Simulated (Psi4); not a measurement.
# CH4MgO (SMILES C[O][MgH]) at CCSD(T)/STO-3G (sweep point 1)

Aim: the energy change on altering one bond length of CH4MgO at CCSD(T)/STO-3G (sweep point 1), from 2 runs. 

The results are computed with Psi4 1.11.

## Step 1: Starting point

CH4MgO: 7 atoms, total charge 0, spin state singlet. SMILES: `C[O][MgH]`. Geometry: relaxed at PBE0-D4/def2-TZVP.

Bond lengths: C1–O2 1.376 Å, O2–Mg3 1.763 Å, C1–H4 1.100 Å, C1–H5 1.100 Å, C1–H6 1.100 Å, Mg3–H7 1.690 Å. Angles: C1–O2–Mg3 180.0°, O2–C1–H4 111.8°, O2–C1–H5 111.8°, O2–C1–H6 111.8°, O2–Mg3–H7 180.0°, H4–C1–H5 107.0°, H4–C1–H6 107.0°, H5–C1–H6 107.0°.

## Step 2: The energy at CCSD(T)/STO-3G (sweep point 1)

Contents of calc.in:

```
memory 1600 MB

molecule {
  0 1
  C     -0.635000     0.951300    -0.089400
  O      0.128300    -0.189100     0.009300
  Mg     1.107300    -1.649800     0.135000
  H     -0.913300     1.167900    -1.131200
  H     -0.101600     1.834300     0.291900
  H     -1.570400     0.867800     0.483200
  H      2.046100    -3.050400     0.255500
  symmetry c1
}

set {
  basis           STO-3G
  puream          true
  scf_type        pk
  num_frozen_docc 3
}

e_tot, wfn = energy('ccsd(t)', return_wfn=True)
```

Launch:

```
$ psi4 -n 1 calc.in calc.out
```

calc.out:

```text
[...]
  Running in c1 symmetry.
[...]
  Nuclear repulsion =   86.250554313949721
[...]
  Multiplicity = 1
[...]
  Nalpha       = 15
  Nbeta        = 15
[...]
    Number of basis functions: 23
[...]
   @RHF iter   1:  -310.57244055963821   -2.59397e+00   1.51937e-02 ADIIS/DIIS
[...]
   @RHF iter  10:  -310.66355967451995   -1.70530e-13   2.66544e-09 DIIS
[...]
    Orbital Energies [Eh]
    ---------------------
    Doubly Occupied:
       1A    -48.556121     2A    -19.998749     3A    -11.034502
       4A     -3.663396     5A     -2.101764     6A     -2.101764
       7A     -2.099990     8A     -1.122621     9A     -0.796741
      10A     -0.509491    11A     -0.509455    12A     -0.429497
      13A     -0.289890    14A     -0.220685    15A     -0.220679
[...]
  @RHF Final Energy:  -310.66355967451995
   => Energetics <=
    Nuclear Repulsion Energy =             86.2505543139497206
    One-Electron Energy =                -606.5175370162414765
    Two-Electron Energy =                 209.6034230277718677
    Total Energy =                       -310.6635596745198882
[...]
 Multipole Moments:
 ------------------------------------------------------------------------------------
     Multipole            Electronic (a.u.)      Nuclear  (a.u.)        Total (a.u.)
 ------------------------------------------------------------------------------------
 L = 1.  Multiply by 2.5417464519 to convert [e a0] to [Debye]
 Dipole X            :          2.0722718           -1.8650541            0.2072177
 Dipole Y            :         -3.0956875            2.7865159           -0.3091716
 Dipole Z            :          0.2678367           -0.2412318            0.0266049
 Magnitude           :                                                    0.3731408
[...]
      * MP2 total energy                      = -310.780431196787902
[...]
      * CCSD total energy                     = -310.811428238411736
[...]
      * CCSD(T) total energy                  = -310.815180750379227
[...]
```

Wall time 5.1 s (1 thread of Intel Xeon Platinum 8488C (Sapphire Rapids), shared host); peak memory 0.18 GiB.

## Step 3: The distorted shape

Contents of ch4mgo.dat:

```
memory 1600 MB

molecule system {
  0 1
  C     -0.412351     0.778013     0.744072
  O      0.350949    -0.362387     0.842772
  Mg     1.329949    -1.823087     0.968472
  H     -0.913300     1.167900    -1.131200
  H      0.121049     1.661013     1.125372
  H     -1.347751     0.694513     1.316672
  H      2.268749    -3.223687     1.088972
  symmetry c1
}

set {
  basis           STO-3G
  puream          true
  scf_type        pk
  num_frozen_docc 3
}

energy("ccsd(t)")
```

Launch:

```
$ psi4 -n 1 ch4mgo.dat ch4mgo.out
```

ch4mgo.out:

```text
[...]
  Running in c1 symmetry.
[...]
  Nuclear repulsion =   83.992250553837891
[...]
  Multiplicity = 1
[...]
  Nalpha       = 15
  Nbeta        = 15
[...]
    Number of basis functions: 23
[...]
   @RHF iter   1:  -310.37602212955471   -2.67289e+00   1.54070e-02 DIIS/ADIIS
[...]
   @RHF iter  11:  -310.47035366283632   -1.30740e-12   8.23663e-09 DIIS
[...]
    Orbital Energies [Eh]
    ---------------------
    Doubly Occupied:
       1A    -48.582284     2A    -20.073907     3A    -11.058942
       4A     -3.688221     5A     -2.126235     6A     -2.126231
       7A     -2.125081     8A     -1.162459     9A     -0.776360
      10A     -0.527287    11A     -0.470353    12A     -0.370731
      13A     -0.304009    14A     -0.268361    15A     -0.175263
[...]
  @RHF Final Energy:  -310.47035366283632
   => Energetics <=
    Nuclear Repulsion Energy =             83.9922505538378914
    One-Electron Energy =                -601.2537586231628666
    Two-Electron Energy =                 206.7911544064886016
    Total Energy =                       -310.4703536628363167
[...]
 Multipole Moments:
 ------------------------------------------------------------------------------------
     Multipole            Electronic (a.u.)      Nuclear  (a.u.)        Total (a.u.)
 ------------------------------------------------------------------------------------
 L = 1.  Multiply by 2.5417464519 to convert [e a0] to [Debye]
 Dipole X            :          2.6277265           -2.0586822            0.5690443
 Dipole Y            :         -3.6582199            2.9372160           -0.7210039
 Dipole Z            :          1.6888977           -0.9660659            0.7228318
 Magnitude           :                                                    1.1688216
[...]
      * MP2 total energy                      = -310.636400818505024
[...]
      * CCSD total energy                     = -310.687863437303577
[...]
      * CCSD(T) total energy                  = -310.696798335966662
[...]
```

It took 4.8 s on 1 thread of Intel Xeon Platinum 8488C (Sapphire Rapids), shared host; peak memory 0.18 GiB.

## Step 4: Outcome

Level: CCSD(T)/STO-3G (sweep point 1), 3 core orbitals frozen.

```
                                                         quantity          value
                                        first shape: total energy  -310.81518 Eh
                 first shape: HOMO energy (Hartree–Fock orbitals)       -6.00 eV
                 first shape: LUMO energy (Hartree–Fock orbitals)       10.68 eV
               first shape: HOMO–LUMO gap (Hartree–Fock orbitals)       16.69 eV
         first shape: correlation energy (3 core orbitals frozen)     -151.6 mEh
                                      first shape: (T) correction      -3.75 mEh
                                       first shape: T1 diagnostic          0.011
                                    distorted shape: total energy  -310.69680 Eh
             distorted shape: HOMO energy (Hartree–Fock orbitals)       -4.77 eV
             distorted shape: LUMO energy (Hartree–Fock orbitals)        7.52 eV
           distorted shape: HOMO–LUMO gap (Hartree–Fock orbitals)       12.29 eV
     distorted shape: correlation energy (3 core orbitals frozen)     -226.4 mEh
                                  distorted shape: (T) correction      -8.93 mEh
                                   distorted shape: T1 diagnostic          0.015
energy change with the C1–H4 bond stretched from 1.100 to 1.980 Å       3.221 eV
```

**Reading.** With the C1–H4 bond stretched from 1.100 to 1.980 Å the energy rises by 3.22 eV (311 kJ/mol). The first shape isn't relaxed at this level, so the change isn't measured from a minimum. The minimal basis adds a large error of its own. The triples (first shape) make up 2.5 % of the correlation energy. The triples (distorted shape) make up 3.9 % of the correlation energy.
